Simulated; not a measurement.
Born–Oppenheimer molecular dynamics of C₂H₄B (7 atoms, charge 1, multiplicity 1). It starts at the highest image of a converged band. Of that band: Neighbouring images differ by up to 1.6 eV, so the band resolves the path poorly. A vibrational analysis at the climbing image gives one clearly imaginary mode, 798i cm⁻¹: a first-order saddle point.

Computed with RKS PBE0-D4/def2-SVPD.

| Item | Value |
| --- | --- |
| ensemble | NVE (velocity Verlet) |
| time step | 0.5 fs |
| steps asked | 200 |
| starting velocities drawn for | 300 K |
| seed | 8769 |

Frames 5 fs apart, positions in Å, forces in eV/Å.

Velocities at 35.0 fs (Å/ps):

```
B -5.07 -9.71 -2.84
C 3.18 3.90 -0.96
C 1.66 6.42 2.10
H 3.50 12.19 35.36
H -1.42 -18.29 -11.21
H 3.84 -23.96 -8.30
H -9.25 11.27 1.02
```

```xyz
7
Properties=species:S:1:pos:R:3:forces:R:3 time_fs=35.0 energy_less_start_eV=-0.066 T=405
B -1.137 -1.216 -0.182 0.48 0.35 -0.08
C 0.228 0.487 -0.597 -1.62 0.09 -1.52
C 0.380 0.130 0.693 0.49 0.04 0.04
H -0.796 0.537 -1.217 1.53 -0.19 1.28
H 1.081 0.805 -1.258 -0.61 -0.33 0.66
H 1.412 0.193 1.086 -0.35 -0.27 0.16
H -0.370 -0.204 1.463 0.09 0.31 -0.52
7
Properties=species:S:1:pos:R:3:forces:R:3 time_fs=40.0 energy_less_start_eV=-0.114 T=478
B -1.157 -1.261 -0.197 0.51 0.21 -0.03
C 0.234 0.504 -0.604 0.83 -0.87 2.25
C 0.392 0.161 0.700 0.65 -0.30 -0.97
H -0.729 0.600 -0.987 -2.36 0.58 -1.25
H 1.050 0.694 -1.272 0.63 0.12 -0.47
H 1.411 0.049 1.077 0.01 -0.06 0.33
H -0.403 -0.103 1.414 -0.27 0.32 0.14
7
Properties=species:S:1:pos:R:3:forces:R:3 time_fs=45.0 energy_less_start_eV=-0.122 T=491
B -1.165 -1.300 -0.212 0.53 0.38 -0.04
C 0.237 0.510 -0.588 -1.82 0.29 -1.43
C 0.415 0.184 0.696 -0.19 -1.07 0.99
H -0.885 0.750 -0.912 2.17 -0.16 0.14
H 1.074 0.591 -1.329 -0.87 0.00 0.43
H 1.388 -0.104 1.131 -0.26 0.26 -0.09
H -0.470 0.078 1.370 0.45 0.31 0.01
7
Properties=species:S:1:pos:R:3:forces:R:3 time_fs=50.0 energy_less_start_eV=-0.224 T=648
B -1.162 -1.332 -0.228 0.41 0.24 -0.01
C 0.213 0.517 -0.587 1.53 -0.87 0.78
C 0.434 0.190 0.704 -1.39 -0.21 0.29
H -0.722 0.903 -0.855 -1.81 0.94 -0.66
H 0.975 0.490 -1.341 0.54 -0.15 -0.61
H 1.330 -0.209 1.174 0.32 0.04 -0.18
H -0.456 0.322 1.348 0.39 0.00 0.39
7
Properties=species:S:1:pos:R:3:forces:R:3 time_fs=55.0 energy_less_start_eV=-0.253 T=692
B -1.149 -1.358 -0.245 0.28 0.28 -0.04
C 0.203 0.515 -0.584 -0.66 0.87 -1.01
C 0.430 0.190 0.721 -0.76 0.62 0.01
H -0.717 1.179 -0.877 1.44 -1.23 0.61
H 0.924 0.354 -1.425 -0.44 -0.19 0.67
H 1.315 -0.297 1.165 -0.21 0.00 -0.45
H -0.347 0.573 1.409 0.34 -0.34 0.21
7
Properties=species:S:1:pos:R:3:forces:R:3 time_fs=60.0 energy_less_start_eV=-0.365 T=863
B -1.131 -1.378 -0.262 0.17 0.25 0.00
C 0.189 0.522 -0.590 0.64 -0.82 1.49
C 0.410 0.202 0.735 0.00 1.01 -0.83
H -0.543 1.270 -0.818 -0.80 0.53 -0.33
H 0.821 0.171 -1.409 0.08 -0.22 0.00
H 1.269 -0.395 1.063 -0.19 -0.27 -0.08
H -0.167 0.743 1.514 0.09 -0.48 -0.25
7
Properties=species:S:1:pos:R:3:forces:R:3 time_fs=65.0 energy_less_start_eV=-0.306 T=772
B -1.108 -1.392 -0.279 0.15 0.38 0.05
C 0.181 0.518 -0.574 -1.10 0.91 0.05
C 0.391 0.230 0.735 1.33 -0.55 -0.24
H -0.461 1.423 -0.811 0.62 -1.14 -0.21
H 0.709 -0.052 -1.367 -0.22 0.40 0.15
H 1.162 -0.540 0.940 -0.45 0.05 0.30
H 0.032 0.820 1.583 -0.33 -0.04 -0.10
7
Properties=species:S:1:pos:R:3:forces:R:3 time_fs=70.0 energy_less_start_eV=-0.267 T=712
B -1.082 -1.397 -0.295 0.16 0.51 0.07
C 0.161 0.522 -0.554 -0.59 -0.13 -0.87
C 0.396 0.250 0.732 0.69 -0.91 0.89
H -0.347 1.434 -0.875 -0.03 -0.05 -0.27
H 0.564 -0.193 -1.307 -0.08 0.52 -0.07
H 0.967 -0.681 0.888 -0.01 0.15 0.58
H 0.164 0.871 1.611 -0.14 -0.09 -0.34
7
Properties=species:S:1:pos:R:3:forces:R:3 time_fs=75.0 energy_less_start_eV=-0.218 T=636
B -1.052 -1.392 -0.310 0.17 0.62 0.06
C 0.129 0.521 -0.546 -0.38 0.18 -0.47
C 0.414 0.252 0.742 -0.31 -0.79 -0.07
H -0.237 1.459 -1.016 0.08 -0.37 0.59
H 0.405 -0.244 -1.279 0.22 -0.25 -0.52
H 0.760 -0.781 0.963 0.21 0.39 0.29
H 0.261 0.919 1.587 0.00 0.21 0.12
7
Properties=species:S:1:pos:R:3:forces:R:3 time_fs=80.0 energy_less_start_eV=-0.148 T=528
B -1.019 -1.372 -0.323 0.18 0.68 0.03
C 0.095 0.514 -0.545 0.48 -1.21 -0.38
C 0.426 0.240 0.752 -1.07 0.45 -0.48
H -0.157 1.476 -1.057 0.04 -0.50 0.79
H 0.286 -0.306 -1.332 -0.10 0.60 0.56
H 0.605 -0.797 1.105 0.35 0.21 -0.14
H 0.356 0.993 1.563 0.12 -0.24 -0.38
7
Properties=species:S:1:pos:R:3:forces:R:3 time_fs=85.0 energy_less_start_eV=-0.172 T=565
B -0.982 -1.338 -0.336 0.00 0.51 0.18
C 0.070 0.481 -0.545 0.52 -0.29 1.59
C 0.419 0.234 0.751 -0.74 0.05 -0.78
H -0.080 1.474 -0.966 -0.23 0.20 0.04
H 0.158 -0.283 -1.316 0.23 -0.66 -0.82
H 0.527 -0.764 1.219 0.25 -0.04 -0.32
H 0.476 1.043 1.479 -0.02 0.23 0.11
7
Properties=species:S:1:pos:R:3:forces:R:3 time_fs=90.0 energy_less_start_eV=-0.096 T=449
B -0.944 -1.292 -0.344 -0.14 0.25 0.30
C 0.056 0.437 -0.524 -0.21 0.95 -2.02
C 0.399 0.231 0.741 0.49 -0.08 1.37
H -0.065 1.509 -0.878 -0.06 -1.30 -0.01
H 0.070 -0.327 -1.398 0.15 0.71 0.70
H 0.507 -0.737 1.263 0.10 -0.13 -0.18
H 0.585 1.109 1.394 -0.34 -0.42 -0.16
```

Of the whole run (100 fs, mean temperature of the second half 563 K): The conserved energy stayed within 0.24 meV per atom of its start (net change 0.069 meV per atom), so the integration is sound. The system heated up, since it started high on the potential surface and ran downhill. A run of 0.1 ps of so small a system gives no equilibrium averages. The orbitals stay closed-shell, which can raise the energy where a bond breaks towards radicals; this wasn't checked here. Limits of this set-up: the dipole of an ion depends on the origin.

The run took 2.4 min on 2 threads of Intel(R) Xeon(R) Platinum 8488C (Sapphire Rapids) (shared host), peak memory 0.17 GiB.
